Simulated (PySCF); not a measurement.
Basis set benchmark on one molecule

Molecule: SMILES Cc1ccco1, C$_{5}$H$_{6}$O.

Atom-mapped SMILES (the numbers label the heavy atoms): `[CH3:1][c:2]1[cH:3][cH:4][cH:5][o:6]1`; H(Xn) means a hydrogen on atom n.

Geometry PBE0-D3(BJ)/def2-SVP throughout; GIAO in PySCF, gas phase, one conformer, non-relativistic; equivalent atoms averaged; functional PBE0.

Reference values (estimated from measurements, as parent shift plus tabulated substituent increments; solution, not stated per compound (mostly CDCl3 or CCl4); Pretsch, Buehlmann, Badertscher, Structure Determination of Organic Compounds, 4th ed. (2009)): δ(H(C3)) = 5.93 ppm, δ(H(C4)) = 6.23 ppm, δ(H(C5)) = 7.25 ppm. Computed shifts are taken against TMS, calculated as an isolated molecule at each level.

Problem. How do the basis sets STO-3G, 6-31G, pcSseg-0, 6-31G*, def2-SVP, cc-pVDZ, pcSseg-1, aug-cc-pVDZ, 6-311+G(2d,p), def2-TZVP, cc-pVTZ, IGLO-III, pcSseg-2 perform against the reference? Times are CPU seconds on shared hosts with different chips, so compare them loosely.

Solution. 
```
    basis set  functions  H(C3)  H(C4)  H(C5)  mean abs. error H  core-s
       STO-3G         36   5.55   5.68   6.59               0.53     4.3
        6-31G         66   6.06   6.27   7.34               0.09     7.9
     pcSseg-0         66   5.96   6.23   7.22               0.02     4.2
       6-31G*         96   5.82   6.02   7.06               0.17      12
     def2-SVP        114   5.92   6.14   6.91               0.15      14
      cc-pVDZ        114   5.98   6.20   7.16               0.06     8.3
     pcSseg-1        132   6.13   6.37   7.28               0.12      10
  aug-cc-pVDZ        192   6.16   6.45   7.52               0.24      17
6-311+G(2d,p)        198   6.13   6.42   7.40               0.18      31
    def2-TZVP        222   6.16   6.45   7.40               0.20      38
      cc-pVTZ        264   6.12   6.40   7.35               0.15      26
     IGLO-III        270   6.12   6.40   7.41               0.17      27
     pcSseg-2        300   6.19   6.48   7.42               0.23      29
```

For 1H the closest is pcSseg-0 (0.02 ppm) and the furthest STO-3G (0.53 ppm). Where a smaller basis beats a larger one, errors probably cancel; the largest sets show where the functional converges. One molecule is a small sample, and vibrational and solvent effects are absent from the calculation.

A small basis that lands close on one nucleus may do so by chance; judge by the trend and by all nuclei.

Hardware for the timed runs behind this: one thread of Arm Neoverse V1 (where recorded). Some machines were shared with other jobs.
